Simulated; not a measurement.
These are frozen-core CCSD(T)/cc-pVQZ // CAM-B3LYP-D3(BJ)/def2-TZVP values and carry that method's errors.

Input:
```yaml
crystal:
  periodic: [false, false, false]
  atoms:
    - { symbol: C, position_ang: [1.625047, -0.113403, 0.369121] }
    - { symbol: C, position_ang: [0.349971, -0.024421, 0.07952] }
    - { symbol: C, position_ang: [-0.797206, 0.821179, -0.229377] }
    - { symbol: C, position_ang: [-0.91911, -0.701407, -0.160472] }
    - { symbol: H, position_ang: [2.098029, -1.073111, 0.534878] }
    - { symbol: H, position_ang: [2.245538, 0.769998, 0.451718] }
    - { symbol: H, position_ang: [-1.247044, 1.398801, 0.568512] }
    - { symbol: H, position_ang: [-0.851923, 1.286861, -1.205478] }
    - { symbol: H, position_ang: [-1.054052, -1.238217, -1.0912] }
    - { symbol: H, position_ang: [-1.449248, -1.126281, 0.682775] }
basis:
  gaussian: { orbitals: cc-pVQZ }
correlation:
  method: ccsd_t
```

Output:

```
Functional definition: HF
2312 factors; integrals over basis functions are off by at most 1.1e-3 eV
mean field evaluation 1: about -4213.4247 eV, gradient 3.3e1 eV
mean field evaluation 2: about -4213.4254 eV, gradient 3.3e1 eV
mean field evaluation 4: about -4216.4272 eV, gradient 4.1e0 eV
mean field evaluation 8: about -4216.4763 eV, gradient 2.7e-4 eV
mean field evaluation 16: about -4216.4760 eV, gradient 2.7e-1 eV
mean field -4216.47630262 eV, -154.9526460909 hartree, gradient 2.4e-6 eV, S^2 0.000000; 0 other end points of the search recorded, 0 dependent functions left out
4 core orbitals not correlated
reference -4216.47630262 eV, -154.9526460909 hartree; 11, 11 occupied and 385, 385 virtual orbitals, 2312 factors
second order -18.97512960 eV of doubles, -0.00000000 eV of singles
cycle   1  -19.10066798 eV  change   -1.3e-1 eV  update   8.7e-2
cycle   2  -19.57630199 eV  change   -4.8e-1 eV  update   2.6e-2
cycle   3  -19.65944350 eV  change   -8.3e-2 eV  update   1.1e-2
cycle   4  -19.65510168 eV  change    4.3e-3 eV  update   2.9e-3
cycle   5  -19.65647872 eV  change   -1.4e-3 eV  update   1.1e-3
cycle   6  -19.65662872 eV  change   -1.5e-4 eV  update   2.6e-4
cycle   7  -19.65648701 eV  change    1.4e-4 eV  update   8.3e-5
cycle   8  -19.65649831 eV  change   -1.1e-5 eV  update   3.2e-5
cycle   9  -19.65650985 eV  change   -1.2e-5 eV  update   1.1e-5
perturbative correction -0.91955109 eV, -0.0337928792 hartree
Total energy: -4237.05236355 eV, -155.7088023833 hartree
```

Cost: about 40 core-minutes (a rough figure).
